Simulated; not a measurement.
Surface energy of relaxed, unreconstructed slabs of fcc Sr (J/m²), each level at its own lattice constant:

```csv
face,atoms in the slab,LDA,PBE,PBEsol
(100),6 (PBE: 4),0.42,0.35,0.39
(110),8,0.49,0.41,0.46
(111),6,0.43,0.35,0.40
(211),12,?,0.39,0.45
```

Problem. Estimate the withheld value from the ratio of LDA and PBE on the other faces.

Solution. Ratios: (100) 1.200, (110) 1.195, (111) 1.229; mean 1.208. For the (211) face: 0.39 × 1.208 = 0.47 J/m². The run gives 0.48 J/m².

The program's density-functional and Hartree–Fock values are scalar-relativistic unless marked +SOC, with PAW data made under PBE.

The program is a quantum-chemistry and plane-wave code.
